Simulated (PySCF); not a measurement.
# CH4 (methane) at 6 levels

We compute a comparison of 6 runs (B3LYP/def2-TZVPP, BHLYP/def2-TZVPP, BLYP/def2-TZVPP, TPSS/def2-TZVPP, wB97M-V/def2-TZVPP, wB97X/def2-TZVPP) of CH4 (methane). 

Program for the calculation: PySCF 2.14.0.

4 further runs of the same task are left out: 4 set aside as unsound or not needed.

## 1. The molecule

CH4 has 5 atoms, charge 0, and is taken as a singlet. SMILES: `C`. The C1–H4 distance was set to 1.634 Å, away from the relaxed value. At this shape a bond of the SMILES string is far longer than usual.

Bond lengths: C1–H2 1.090 Å, C1–H3 1.090 Å, C1–H5 1.090 Å. Angles: H2–C1–H3 109.5°, H2–C1–H5 109.5°, H3–C1–H5 109.5°. A long bond or contact: C1–H4 1.634 Å.

## 2. The energy at B3LYP/def2-TZVPP (run 1)

input.py

```python
from pyscf import gto, dft

mol = gto.Mole()
mol.atom = '''
C     -0.113096     0.849876     0.570017
H      0.187370     0.390295     2.554607
H     -2.015484     1.596696     0.318872
H      0.226200    -1.699809    -1.140072
H      1.262813     2.262257    -0.023168
'''
mol.spin = 0
mol.max_memory = 1860
mol.basis = 'def2-tzvpp'
mol.charge = 0
mol.verbose = 3
mol.unit = 'bohr'
mol.build()

myscf = dft.RKS(mol, xc='b3lyp')
myscf.grids.level = 5
myscf.conv_tol = 1e-10
myscf.kernel()
if not myscf.converged:
    myscf = myscf.newton().run(myscf.mo_coeff, myscf.mo_occ)

e_tot = myscf.e_tot
print('E(%s) = %.9f' % ('B3LYP', e_tot))
```

Run with:

```
$ OMP_NUM_THREADS=1 python input.py
```

The log of the run:

```text
converged SCF energy = -40.4634529966328
E(B3LYP) = -40.463452997
```

Run time: 5.7 s. Hardware: 1 thread of Arm Neoverse V2, shared host; peak memory 0.4 GiB.

## 3. The energy at BHLYP/def2-TZVPP (run 2)

calc.py

```python
from pyscf import gto, dft

mol = gto.M(
    atom='''
C   -0.059848   0.449735   0.301640
H    0.099152   0.206535   1.351840
H   -1.066548   0.844935   0.168740
H    0.119700  -0.899500  -0.603300
H    0.668252   1.197135  -0.012260
''',
    verbose=3,
    basis='def2-tzvpp',
    max_memory=1860,
    charge=0,
)

myscf = dft.RKS(mol)
myscf.xc = 'bhandhlyp'
myscf.conv_tol = 1e-10
myscf.grids.level = 5
myscf.kernel()
if not myscf.converged:
    myscf = myscf.newton().run(myscf.mo_coeff, myscf.mo_occ)

e_final = myscf.e_tot
print('E = %.10f Eh' % e_final)
```

Run with:

```
$ OMP_NUM_THREADS=1 python calc.py
```

The log of the run:

```text
converged SCF energy = -40.4205316408244
E = -40.4205316408 Eh
```

It took 5.7 s on 1 thread of Arm Neoverse V2, shared host; peak memory 0.4 GiB.

Runs 3 to 5 aren't shown in full; the table further down has their settings and results.

## 4. The energy at wB97X/def2-TZVPP (run 6)

job.py

```python
from pyscf import gto, dft

mol = gto.Mole()
mol.atom = '''
C       -0.059848       0.449735       0.301640
H        0.099152       0.206535       1.351840
H       -1.066548       0.844935       0.168740
H        0.119700      -0.899500      -0.603300
H        0.668252       1.197135      -0.012260
'''
mol.basis = 'def2-tzvpp'
mol.verbose = 3
mol.max_memory = 1860
mol.build()

mf = dft.RKS(mol)
mf.xc = 'wb97x'
mf.conv_tol = 1e-10
mf.grids.level = 5
mf.kernel()
if not mf.converged:
    mf = mf.newton().run(mf.mo_coeff, mf.mo_occ)

energy = mf.e_tot
print('E(%s) = %.9f' % ('WB97X', energy))
```

Run with:

```
$ OMP_NUM_THREADS=1 python job.py
```

The log of the run:

```text
converged SCF energy = -40.4391074820997
E(WB97X) = -40.439107482
```

Run time: 8.1 s. Hardware: 1 thread of Arm Neoverse V2, shared host; peak memory 0.41 GiB.

## 5. The series

```
run               level  nlc grid  energy (Eh)  dipole moment (D)  HOMO energy (eV)  LUMO energy (eV)  wall time
  1    B3LYP/def2-TZVPP         –   -40.463453               0.56             -8.84             -0.54      5.7 s
  2    BHLYP/def2-TZVPP         –   -40.420532               0.60            -10.13              0.72      5.7 s
  3     BLYP/def2-TZVPP         –   -40.431271               0.55             -7.73             -1.19        6 s
  4     TPSS/def2-TZVPP         –   -40.468035               0.56             -7.96             -0.96       13 s
  5  wB97M-V/def2-TZVPP         1   -40.414600               0.55            -11.26              1.69       22 s
  6    wB97X/def2-TZVPP         –   -40.439107               0.56            -11.49              1.97      8.1 s
```

## 6. Outcome

| quantity | value |
| --- | --- |
| run 6: total energy | -40.43911 Eh |
| run 6: dipole moment | 0.56 D |
| run 6: HOMO energy | -11.49 eV |
| run 6: LUMO energy | 1.97 eV |
| run 6: HOMO–LUMO gap | 13.47 eV |

**Reading.** The dipole moment (its size) runs from 0.55 D (BLYP/def2-TZVPP) to 0.60 D (BHLYP/def2-TZVPP). The HOMO–LUMO gap runs from 6.54 eV (BLYP/def2-TZVPP) to 13.47 eV (wB97X/def2-TZVPP). Totals of different functionals can't be ranked against each other. All runs together took 61 s, the longest 22 s.
